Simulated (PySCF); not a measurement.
# Simulated absorption spectrum

Compound: C5H8O.
SMILES: `C/C=C(/C)C=O`

Method: TDDFT wB97X-D/def2-SVPD, vertical, gas phase, core orbitals frozen in the response (PySCF 2.14.0, density-fitted response routines). Geometry: PBE0-D3(BJ)/def2-SVP, one conformer, isolated molecule. Torsions of this conformer, `[CH3:1]/[CH:2]=[C:3](/[CH3:4])[CH:5]=[O:6]`: C2–C3–C5–O6 -6°.

Computed states:

| state | E (eV) | f |
| --- | --- | --- |
| S1 | 3.66 | 0.0005 |
| S2 | 5.33 | 0.219 |
| S3 | 7.18 | 0.0006 |
| S4 | 7.36 | 0.0026 |
| S5 | 7.39 | 0.0006 |
| S6 | 7.54 | 0.012 |

Each state is given a Gaussian of 0.5 eV full width at half maximum, with ε(max) = 2.175×10⁸ f / Δν̃ (Δν̃ the width in cm⁻¹). The cross-section is σ = 3.8235×10⁻²¹ ε cm², given in Mb (10⁻¹⁸ cm²). The width is an assumption, not a result. The curve ends short of the highest state used, and states not computed would add to its high-energy end.

(1) What does the envelope look like, and where are its maxima?

(2) Coming from long wavelengths, where does ε first pass 100 L mol⁻¹ cm⁻¹?

(3) On this curve, what absorbance would a 10⁻³ mol/L sample give at 365 nm over a 1 cm path?

Results:

(1) 
E (eV), σ (Mb) and a bar:
```
     2.91       0.00 
     3.03       0.00 
     3.14       0.01 
     3.26       0.02 
     3.37       0.04 
     3.49       0.08 
     3.60       0.10 
     3.72       0.11 
     3.83       0.08 
     3.95       0.04 
     4.06       0.02 
     4.18       0.01 
     4.29       0.00 
     4.41       0.00 
     4.52       0.03 
     4.64       0.25 
     4.75       1.14 #
     4.87       4.52 ###
     4.98      12.00 ########
     5.10      25.65 #################
     5.21      38.88 ##########################
     5.33      45.07 ##############################
     5.44      38.98 ##########################
     5.56      24.50 ################
     5.67      12.09 ########
     5.79       4.12 ###
     5.90       1.16 #
     6.02       0.21 
     6.13       0.03 
     6.25       0.00 
     6.36       0.00 
     6.48       0.00 
     6.59       0.00 
     6.71       0.02 
     6.82       0.06 
     6.94       0.21
```

Maxima: 339 nm (3.66 eV), ε about 29, made up of S1 (100%); 233 nm (5.33 eV), ε about 12000, made up of S2 (100%) (ε in L mol⁻¹ cm⁻¹; maxima over ε = 5, shares over 10%). At its high-energy end, 6.94 eV, the curve is still rising (ε about 54, from S3, S4 and S6).

(2) At about 265 nm (4.67 eV), 1.01 eV above S1.

(3) 365 nm is 3.397 eV, where ε is about 13 L mol⁻¹ cm⁻¹, so A = ε c l ≈ 0.013 (Beer–Lambert, with the gas-phase spectrum and the assumed width).

The run took about 30 s of CPU time (one thread, shared machine).
